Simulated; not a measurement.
# C2H7S2−: energies up the ladder, part 2 of 2

The task, for C2H7S2−: energies up the ladder. Charge -1.

Gaussian bases.

**9. Single point, B2PLYP/def2-TZVPPD**

input.yaml reads:

```yaml
crystal:
  periodic: [false, false, false]
  atoms:
    - { symbol: C, position_ang: [1.21528536, -1.41556877, 0.45315704] }
    - { symbol: S, position_ang: [1.14942969, -0.88249576, -1.27611103] }
    - { symbol: C, position_ang: [-1.14697634, 1.59810554, 0.11264104] }
    - { symbol: S, position_ang: [-1.89511702, 0.14410787, -0.66518142] }
    - { symbol: H, position_ang: [0.2143122, -1.32050251, 0.88622911] }
    - { symbol: H, position_ang: [1.53066362, -2.45882609, 0.53705512] }
    - { symbol: H, position_ang: [1.90517919, -0.80159123, 1.0386456] }
    - { symbol: H, position_ang: [-0.42273527, -0.42532554, -1.12230191] }
    - { symbol: H, position_ang: [-0.07113687, 1.58754935, -0.08980776] }
    - { symbol: H, position_ang: [-1.29510822, 1.59721669, 1.19604487] }
    - { symbol: H, position_ang: [-1.56535634, 2.52471045, -0.28890067] }
total_charge: -1
basis:
  gaussian: { orbitals: def2-TZVPPD.json }
hamiltonian:
  xc: { name: B2PLYP }
```

Run with:

```bash
$ dft run input.yaml --threads 8 --pin off --max-ram 22528MiB --backend cpu --events-out ev --progress --plain --runs-dir out
```

What it wrote, cut to the lines that bear on the results:

```text
Warning: RAYON_NUM_THREADS=8 ignored (pool sized by the plan → 8); use --threads N
[...]
Functional definition: B2PLYP
[...]
1671 factors; integrals over basis functions are off by at most 1.1e-3 eV
[...]
mean field -23845.71077297 eV, -876.3137077032 hartree, gradient 3.9e-6 eV, S^2 0.000000; 0 other end points of the search recorded, 0 dependent functions left out
12 core orbitals not correlated: weight in the atoms' cores, before any rotation towards them, 1.000 or more for the frozen orbitals, at most 0.000 for the correlated occupied ones
reference -23845.71096814 eV, -876.3137148757 hartree; 14, 14 occupied and 269, 269 virtual orbitals, 1671 factors
second order -25.49265777 eV of doubles, -0.00000000 eV of singles
Total energy: -23852.59398574 eV, -876.5666611070 hartree
```

It took 10 s on 8 threads of Intel Xeon at 2.50GHz (Skylake/Cascade Lake), shared host; peak memory 0.95 GiB.

**10. Single point, LDA/def2-TZVPPD**

Changes to input.yaml since step 9:

```diff
@@ -18,2 +18,2 @@
 hamiltonian:
-  xc: { name: B2PLYP }
+  xc: lda
```

Run with:

```bash
$ dft run input.yaml --threads 8 --pin off --max-ram 22528MiB --backend cpu --events-out ev --progress --plain --runs-dir out
```

What it wrote:

```text
Warning: RAYON_NUM_THREADS=8 ignored (pool sized by the plan → 8); use --threads N
[... 1 set-up line as earlier in the session ...]
Functional definition: SPW92
  exchange = slater_x
  correlation = pw_c
1397 factors; their error is unknown
mean field evaluation 1: about -23757.8306 eV, gradient 6.0e1 eV
mean field evaluation 2: about -23740.4518 eV, gradient 9.6e1 eV
mean field evaluation 4: about -23766.1627 eV, gradient 4.7e0 eV
mean field evaluation 8: about -23766.2200 eV, gradient 1.1e-1 eV
mean field evaluation 16: about -23766.1753 eV, gradient 3.9e-4 eV
mean field -23766.17534750 eV, -873.3908347285 hartree, gradient 6.5e-5 eV, S^2 0.000000; 0 other end points of the search recorded, 0 dependent functions left out
reference -23766.17541060 eV, -873.3908370471 hartree; 26, 26 occupied and 269, 269 virtual orbitals, 1397 factors
Total energy: -23766.17541060 eV, -873.3908370471 hartree
```

Wall time 2.9 s (8 threads of Intel Xeon at 2.50GHz (Skylake/Cascade Lake), shared host); peak memory 0.45 GiB.

**11. Single point, PBE0-D4/def2-SVPD**

Changes to input.yaml since step 10:

```diff
@@ -16,4 +16,5 @@
 basis:
-  gaussian: { orbitals: def2-TZVPPD.json }
+  gaussian: { orbitals: def2-SVPD }
 hamiltonian:
-  xc: lda
+  xc: pbe0
+  dispersion: d4
```

Run with:

```bash
$ dft run input.yaml --threads 8 --pin off --max-ram 22528MiB --backend cpu --events-out ev --progress --plain --runs-dir out
```

What it wrote:

```text
Warning: RAYON_NUM_THREADS=8 ignored (pool sized by the plan → 8); use --threads N
[... 2 set-up lines as earlier in the session ...]
  parameter a = 0.25
[... 2 set-up lines as earlier in the session ...]
  exchange = (1 - a)*pbe_x(kappa = kappa, mu = beta*pi^2/3) + a*exact_x
[... 1 set-up line as earlier in the session ...]
1336 factors; their error is unknown
mean field evaluation 1: about -23839.6674 eV, gradient 2.9e1 eV
mean field evaluation 2: about -23839.2138 eV, gradient 3.2e1 eV
mean field evaluation 4: about -23841.7918 eV, gradient 6.5e-1 eV
mean field evaluation 8: about -23841.9463 eV, gradient 1.6e-1 eV
mean field -23841.94632695 eV, -876.1753668636 hartree, gradient 5.5e-5 eV, S^2 0.000000; 0 other end points of the search recorded, 0 dependent functions left out
reference -23841.94636843 eV, -876.1753683881 hartree; 26, 26 occupied and 124, 124 virtual orbitals, 1336 factors
Total energy: -23842.15995508 eV, -876.1832175526 hartree
```

It took 2.2 s on 8 threads of Intel Xeon at 2.50GHz (Skylake/Cascade Lake), shared host; peak memory 0.3 GiB.

**12. Single point, PBE-D4/def2-SVPD**

Changes to input.yaml since step 11:

```diff
@@ -18,3 +18,3 @@
 hamiltonian:
-  xc: pbe0
+  xc: pbe
   dispersion: d4
```

Run with:

```bash
$ dft run input.yaml --threads 8 --pin off --max-ram 22528MiB --backend cpu --events-out ev --progress --plain --runs-dir out
```

What it wrote, cut to the lines that bear on the results:

```text
Warning: RAYON_NUM_THREADS=8 ignored (pool sized by the plan → 8); use --threads N
[... 6 set-up lines as earlier in the session ...]
1326 factors; their error is unknown
mean field evaluation 1: about -23834.8292 eV, gradient 4.4e1 eV
mean field evaluation 2: about -23826.7637 eV, gradient 6.9e1 eV
mean field evaluation 4: about -23839.7874 eV, gradient 2.1e0 eV
mean field evaluation 8: about -23839.8039 eV, gradient 4.7e-2 eV
mean field evaluation 16: about -23839.7658 eV, gradient 1.4e-4 eV
mean field -23839.76583353 eV, -876.0952352084 hartree, gradient 1.2e-5 eV, S^2 0.000000; 0 other end points of the search recorded, 0 dependent functions left out
reference -23839.76588775 eV, -876.0952372010 hartree; 26, 26 occupied and 124, 124 virtual orbitals, 1326 factors
Total energy: -23840.01614143 eV, -876.1044338543 hartree
```

Run time: 1.9 s. Hardware: 8 threads of Intel Xeon at 2.50GHz (Skylake/Cascade Lake), shared host; peak memory 0.21 GiB.

**13. Single point, CCSD(T)/def2-TZVPPD**

Changes to input.yaml since step 12:

```diff
@@ -16,5 +16,4 @@
 basis:
-  gaussian: { orbitals: def2-SVPD }
-hamiltonian:
-  xc: pbe
-  dispersion: d4
+  gaussian: { orbitals: def2-TZVPPD.json }
+correlation:
+  method: ccsd_t
```

Run with:

```bash
$ dft run input.yaml --threads 8 --pin off --max-ram 22528MiB --backend cpu --events-out ev --progress --plain --runs-dir out
```

What it wrote, cut to the lines that bear on the results:

```text
Warning: RAYON_NUM_THREADS=8 ignored (pool sized by the plan → 8); use --threads N
[...]
Functional definition: HF
[...]
1671 factors; integrals over basis functions are off by at most 1.1e-3 eV
[...]
mean field -23807.84421341 eV, -874.9221373064 hartree, gradient 1.4e-6 eV, S^2 0.000000; 0 other end points of the search recorded, 0 dependent functions left out
12 core orbitals not correlated: weight in the atoms' cores, before any rotation towards them, 1.000 or more for the frozen orbitals, at most 0.000 for the correlated occupied ones
reference -23807.84421341 eV, -874.9221373064 hartree; 14, 14 occupied and 269, 269 virtual orbitals, 1671 factors
second order -20.82294385 eV of doubles, -0.00000000 eV of singles
cycle   1  -21.64729310 eV  change   -8.2e-1 eV  update   9.8e-2
[...]
cycle  10  -22.26055984 eV  change    1.4e-6 eV  update   1.5e-5
perturbative correction -1.04766825 eV, -0.0385010982 hartree
Total energy: -23831.15244150 eV, -875.7786988900 hartree
```

Wall time 3 min (8 threads of Intel Xeon at 2.50GHz (Skylake/Cascade Lake), shared host); peak memory 9.3 GiB.

**14. Single point, MP2/def2-QZVPPD**

Changes to input.yaml since step 13:

```diff
@@ -16,4 +16,4 @@
 basis:
-  gaussian: { orbitals: def2-TZVPPD.json }
+  gaussian: { orbitals: def2-QZVPPD.json }
 correlation:
-  method: ccsd_t
+  method: mp2
```

Run with:

```bash
$ dft run input.yaml --threads 8 --pin off --max-ram 22528MiB --backend cpu --events-out ev --progress --plain --runs-dir out
```

What it wrote:

```text
Warning: RAYON_NUM_THREADS=8 ignored (pool sized by the plan → 8); use --threads N
[... 2 set-up lines as earlier in the session ...]
  exchange = exact_x
  correlation = 0
2995 factors; integrals over basis functions are off by at most 1.0e-3 eV
mean field evaluation 1: about -23806.8377 eV, gradient 2.1e1 eV
mean field evaluation 2: about -23806.9285 eV, gradient 2.2e1 eV
mean field evaluation 4: about -23808.5095 eV, gradient 2.3e0 eV
mean field evaluation 8: about -23808.5319 eV, gradient 1.8e-1 eV
mean field -23808.53213832 eV, -874.9474180807 hartree, gradient 6.8e-6 eV, S^2 0.000000; 0 other end points of the search recorded, 0 dependent functions left out
12 core orbitals not correlated: weight in the atoms' cores, before any rotation towards them, 1.000 or more for the frozen orbitals, at most 0.000 for the correlated occupied ones
reference -23808.53213832 eV, -874.9474180807 hartree; 14, 14 occupied and 489, 489 virtual orbitals, 2995 factors
second order -22.27168801 eV of doubles, -0.00000000 eV of singles
Total energy: -23830.80382634 eV, -875.7658875189 hartree
```

Wall time 54 s (8 threads of Intel Xeon at 2.50GHz (Skylake/Cascade Lake), shared host); peak memory 3.7 GiB.

**15. Extrapolation to the basis-set limit**

CCSD(T)/CBS estimate, frozen core: MP2 correlation extrapolated, CCSD(T) less MP2 from the smaller set, from def2-TZVPPD and def2-QZVPPD: mean field -23808.6269 eV, total -23834.4570 eV. The exponents are 7.88 (mean field) and 2.97 (correlation).

**16. Geometries side by side**

| level | C1–S2 (Å) | C3–S4 (Å) | rotational constants (MHz) | highest frequency (cm⁻¹) | CPU time |
| --- | --- | --- | --- | --- | --- |
| PBE0-D4/def2-TZVPPD | 1.8108 | 1.8108 | 6614.2, 1741.4, 1658.9 | 3082 | 12 min |

Constants are for the commonest isotopes at the equilibrium geometry; times are CPU times of the relaxations.

**17. Total energies**

| level | energy (eV) | CPU time |
| --- | --- | --- |
| PBE-D4/def2-TZVPPD | -23849.6212 | 21 s |
| r2SCAN-D4/def2-TZVPPD | -23858.9555 | 39 s |
| B3LYP-D4/def2-TZVPPD | -23863.4080 | 31 s |
| wB97M-V/def2-TZVPPD | -23858.8738 | 80 s |
| B2PLYP/def2-TZVPPD | -23852.5940 | 65 s |
| LDA/def2-TZVPPD | -23766.1754 | 14 s |
| PBE0-D4/def2-SVPD | -23842.1600 | 12 s |
| PBE-D4/def2-SVPD | -23840.0161 | 9.7 s |
| CCSD(T)/def2-TZVPPD | -23831.1524 | 23 min |
| MP2/def2-QZVPPD | -23830.8038 | 5.3 min |
| CCSD(T)/CBS | -23834.4570 | - |

**18. What came out**

This closing draws on all 2 parts.

```
                          quantity            value
      C1–S2 at PBE0-D4/def2-TZVPPD          1.811 Å
      C3–S4 at PBE0-D4/def2-TZVPPD          1.811 Å
frequencies at PBE0-D4/def2-TZVPPD  38 to 3082 cm⁻¹
             energy at CCSD(T)/CBS    -23834.457 eV
```

What this shows: No mode is imaginary, so the geometry is a minimum. These totals serve in differences with atoms or fragments at the same level; alone they don't rank the methods.
